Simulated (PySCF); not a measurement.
Work out the structure from these simulated measurements.

Formula: C7H7F.

| Property | Result |
| --- | --- |
| Triplet | lowest triplet excitation (Tamm–Dancoff): 4.66 eV [TDA CAM-B3LYP/def2-SVPD] |
| 1H NMR | chemical shifts (computed TMS as zero) by class: 5.39 (1 H), 5.34 (2 H), 5.01 (2 H), 3.13 (2 H) ppm [GIAO PBE0/pcSseg-1] |
| 13C NMR | chemical shifts (computed TMS as zero) by class: 221.3 (1 C), 97.1 (1 C), 92.9 (1 C), 83.4 (1 C), 79.8 (1 C), 73.9 (1 C), 24.0 (1 C) ppm [GIAO PBE0/pcSseg-1] |
| Dipole | 2.19 D [CAM-B3LYP/def2-SVPD] |
| Rotational structure | rotational constants A, B, C: 8.340, 0.620, 0.597 GHz [GFN2-xTB] |
| UV, first state | lowest singlet excitation: 5.85 eV (212 nm, f = 0.002) [TDDFT CAM-B3LYP/def2-SVPD] |
| NMR, other nuclei | isotropic shieldings of nuclei other than C and H, by class: 417 (1 F) ppm [GIAO PBE0/pcSseg-1] |

The electronic properties come from PySCF, for the isolated species, density fitting. Levels stand in brackets. Geometry: GFN2-xTB, one conformer, isolated molecule. Each NMR value is the plain mean over a class of atoms that symmetry, rotation or inversion makes alike.

Question: Propose a structure and show how it fits.

Answer: Numbering: `[CH2:1]=[C:2]=[CH:3][CH2:4][C:5]#[C:6][CH2:7][F:8]`. Its formula, C7H7F, gives 4 degrees of unsaturation: 0 rings and 4 π bonds in the structure found. 7 carbons fall into 7 classes; from least to most shielded: central carbon of cumulated double bonds [C2] (221.3 ppm), alkyne carbon [C5] (97.1 ppm), outer carbon of cumulated double bonds [C3] (92.9 ppm), alkyne carbon [C6] (83.4 ppm), outer carbon of cumulated double bonds [C1] (79.8 ppm), sp3 C–F carbon [C7] (73.9 ppm), propargylic carbon [C4] (24.0 ppm). Hydrogen classes from least to most shielded: 1 H on an outer carbon of cumulated double bonds, C3 (5.39 ppm), 2 H on an sp3 C–F carbon, C7 (5.34 ppm), 2 H on an outer carbon of cumulated double bonds, C1 (5.01 ppm), 2 H on a propargylic carbon, C4 (3.13 ppm). The other shieldings belong to: 417 ppm, alkyl fluorine [F8]. The optimised geometry has point group C1 and is an asymmetric top. Structure: `C=C=CCC#CCF`. Computed isomers that give other values at the same levels: `FCc1ccccc1` (lowest singlet excitation: 5.50 eV (225 nm, f = 0.002)); `Cc1ccccc1F` (rotational constant A: 3.266 GHz; this holds for the one conformer computed); `Cc1ccc(F)cc1` (lowest singlet excitation: 5.34 eV (232 nm, f = 0.021)). The assignments are read from this structure; whether some other isomer fits the data as well wasn't checked.

Conformer computed: `[CH2:1]=[C:2]=[CH:3][CH2:4][C:5]#[C:6][CH2:7][F:8]`: C2–C3–C4–C5 120°.

Wall time of the runs with 15 atoms in the input: TDDFT B3LYP/def2-SVPD, 30 s; PBE0/pcSseg-1 NMR shielding, 41 s; TDDFT CAM-B3LYP/def2-SVPD (3 runs), 32 s to 1.8 min each. They ran on one thread of Arm Neoverse N1 (where recorded). This isn't a like-for-like benchmark. Some hosts were shared with other jobs, which can slow a run.
